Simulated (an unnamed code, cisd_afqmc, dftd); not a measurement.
System: CH$_{3}$F, charge 0, singlet. CH3F (fluoromethane, SMILES CF).
B3LYP-D3(BJ)/def2-TZVP minimum from the unnamed code:
```xyz
5

C     -0.6251     0.0987     0.0634
F      0.7404    -0.1169    -0.0750
H     -0.8995    -0.0428     1.1096
H     -0.8540     1.1182    -0.2499
H     -1.1596    -0.6155    -0.5645
```

Quantity: enthalpy of formation at 298 K (by atomisation, with harmonic B3LYP-D3(BJ) thermal terms and the atoms' measured values of the G2/97 table; no spin-orbit terms), in kcal/mol. Radicals and triplets start from unrestricted determinants; spin-orbit coupling is neglected. Correlated methods leave the cores frozen. Rows without X2C or -DK are non-relativistic. AFQMC/CISD: phaseless, guided by CISD from CCSD amplitudes; bars are statistical, one sigma. Outlying blocks are dropped, and bars are widened where a walk drifts. Over all cases where full CI ran beside it in this data, AFQMC minus full CI had a median of +0.1 mEh and passed +0.4 mEh in a tenth of the cases. CBS(X,Y): correlation extrapolated as X^-3, Hartree-Fock from the larger set (Q,5: extrapolated as (X+1)exp(-9√X)). A bracket is a step between two methods taken in the basis named. The functionals are non-relativistic, so their misses hold any scalar relativity. Double hybrids freeze cores in their MP2 part. '+ core + X2C': CCSD(T) terms for core correlation (cc-pwCVTZ) and scalar relativity (cc-pVTZ-DK). For partners of very few electrons the exact lower level stands in for a higher one.

Measured: -56.5 kcal/mol, -236.6 kJ/mol (Active Thermochemical Tables 1.112 (ions: stationary electron), as tabulated in the package chemicals); atomic spin-orbit terms, which the calculations lack, would raise the computed values.

| level | program | enthalpy of formation at 298 K (kcal/mol) | error against that value |
|---|---|---|---|
| PBE0-D4/def2-TZVPD | unnamed code + dftd4 | -54.9 | 1.6 |
| B2PLYP-D3(BJ)/def2-TZVPD | unnamed code + dftd3 | -52.4 | 4.1 |
| MP2/CBS(cc-pVTZ,cc-pVQZ) | unnamed code | -62.0 | -5.5 |
| CCSD(T)/CBS(cc-pVTZ,cc-pVQZ) | unnamed code | -56.1 | 0.4 |
| CCSDT(Q)/cc-pVDZ | unnamed code | -24.2 | 32.3 |
| CCSDT(Q)/cc-pVTZ | unnamed code | -46.5 | 10.0 |
| CCSDTQ/cc-pVDZ | unnamed code | -24.2 | 32.3 |
| AFQMC/CISD/cc-pVTZ | cisd_afqmc | -46.7 ± 0.2 | 9.8 |
| CCSD(T)/CBS(cc-pVQZ,cc-pV5Z) + [AFQMC/CISD - CCSD(T)]/cc-pVDZ + core + X2C | unnamed code + cisd_afqmc | -57.1 ± 0.2 | -0.6 |
| CCSD(T)/CBS(cc-pVQZ,cc-pV5Z) + [CCSDT(Q) - CCSD(T)]/cc-pVTZ + [CCSDTQ - CCSDT(Q)]/cc-pVDZ + core + X2C | unnamed code | -56.8 | -0.3 |
